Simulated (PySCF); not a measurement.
Order these species by their calculated properties.

Each SMILES stands for a single optimised conformer of the isolated species, non-relativistic unless stated; the electronic structure was computed with PySCF and density fitting.

Dipoles, sizes and rotational constants follow the conformer. The torsions of the flexible species, by atom-mapped SMILES:
- `[CH2:1]=[CH:2][CH2:3][C:4]1=[CH:5][C:6](=[O:7])[SiH2:8][C:9]1=[O:10]`: C1–C2–C3–C4 122°, C2–C3–C4–C5 -27°
- `[CH3:1][n:2]1[n:3][n:4][cH:5][c:6]1[C:7]([CH3:8])([CH3:9])[CH3:10]`: C5–C6–C7–C8 -107°
- `[CH2:1]=[C:2]([CH2:3][CH2:4][OH:5])[O:6][CH3:7]`: C1–C2–C3–C4 -114°, C2–C3–C4–O5 -73°, C1–C2–O6–C7 1°, H–O5–C4–C3 45°
- `[CH3:1][O:2][C:3](=[O:4])[Si:5]([CH3:6])([O:7][CH3:8])[O:9][CH3:10]`: C1–O2–C3–O4 -1°, O2–C3–Si5–C6 -115°, C3–Si5–O7–C8 58°, C3–Si5–O9–C10 57°
- `[CH3:1][C:2]([CH3:3])([CH3:4])[CH2:5][n:6]1[cH:7][n:8][n:9][cH:10]1`: C1–C2–C5–N6 -61°, C2–C5–N6–C7 88°
- `[CH3:1][c:2]1[cH:3][cH:4][cH:5][c:6]([C:7](=[O:8])[F:9])[cH:10]1`: C5–C6–C7–O8 180°
- `[CH3:1][CH2:2][O:3][C:4]1=[CH:5][O:6][CH:7]=[CH:8][CH2:9]1`: C1–C2–O3–C4 180°, C2–O3–C4–C5 0°
- `[CH3:1][O:2][CH2:3][C@H:4]([CH3:5])[CH:6]=[O:7]`: C1–O2–C3–C4 -178°, O2–C3–C4–C5 -69°, C3–C4–C6–O7 -8°
- `[CH3:1][c:2]1[c:3]([CH:4]([CH3:5])[CH3:6])[n:7][n:8][n:9]1[CH3:10]`: C2–C3–C4–C5 127°

The conformers of `C#CC#C[C@H]1C[SiH2]CS1` aren't listed.

(1) Rank by HOMO–LUMO gap, lowest first (PBE0/pcSseg-1 at GFN2-xTB geometries).
A. `C=C(CCO)OC`
B. `C#CC#CC`
C. `COC([Si](OC)(OC)C)=O`
D. `C1(=O)[SiH2]C(C=C1CC=C)=O`
E. `Cn1nncc1C(C)(C)C`
F. `C#CC#C[C@H]1C[SiH2]CS1`
G. `S=C1C=CC=C1`

(2) Rank by HOMO energy, highest first (PBE0/pcSseg-1 at GFN2-xTB geometries).
A. `c1c(cc(cc1)C)C(=O)F`
B. `CC(C)(C)Cn1cnnc1`
C. `S=C1C=CC=C1`
D. `COC[C@H](C)C=O`
E. `CCOC1=COC=CC1`
F. `C(C#CC)#C`

(3) Give the two extremes of that set in hartree.

(4) Rank by dipole moment, lowest first (PBE0/pcSseg-1 at GFN2-xTB geometries).
A. `C=C(CCO)OC`
B. `Cn1nncc1C(C)(C)C`
C. `C=CCC1=CC(=O)[SiH2]C1=O`
D. `CC1=C(C(C)C)N=NN1C`
E. `C1C(=S)C=CC=1`

(5) Rank by smallest rotational constant, highest first (GFN2-xTB).
A. `C1=CC=CC1=S`
B. `Cn1nncc1C(C)(C)C`
C. `C=C(CCO)OC`
D. `Cc1cccc(C(=O)F)c1`

(6) Give the two extremes of that set in cm⁻¹.

Results:

(1) G (3.17 eV), D (3.96 eV), F (5.65 eV), B (6.79 eV), C (6.96 eV), E (7.37 eV), A (7.64 eV).

(2) E (-5.74 eV), C (-6.81 eV), B (-7.08 eV), F (-7.19 eV), D (-7.45 eV), A (-7.72 eV).

(3) `Cc1cccc(C(=O)F)c1`: -0.284 Eh; `CCOC1=COC=CC1`: -0.211 Eh.

(4) C (1.81 D), E (2.33 D), A (2.63 D), D (4.77 D), B (5.11 D).

(5) A (1.782 GHz), C (1.434 GHz), B (0.907 GHz), D (0.693 GHz).

(6) `Cc1cccc(C(=O)F)c1`: 0.0231 cm⁻¹; `S=C1C=CC=C1`: 0.0594 cm⁻¹.

Time and hardware: 12 timed runs behind this (PBE0/pcSseg-1 NMR shielding; inputs of 9 to 23 atoms) took 5.4 s to 3.3 min of wall time each (median 41 s), on one thread of various AMD EPYC, Arm Neoverse and Intel Xeon processors (where recorded). Some hosts were shared, so the times are rough.
